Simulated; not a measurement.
Results of PBE (plane waves, PAW) for hcp Be.

Run with plane-wave cutoff 500 eV, 24×16×1 k mesh (along the axes of the cell as run), Fermi–Dirac smearing 0.1 eV, scalar-relativistic PAW data made under PBE.

Task: What does this level give for the surface energy of the (10-10) face and work function of the (10-10) face?

Result: 
surface energy of the (10-10) face: 1.91 J/m²
work function of the (10-10) face: 4.50 eV

The slab of 14 atoms is relaxed and unreconstructed.

The computed numbers hold no vibrational or temperature effects.

It cost around 6 core-minutes (rough) of CPU time.

The program is a quantum-chemistry and plane-wave code.
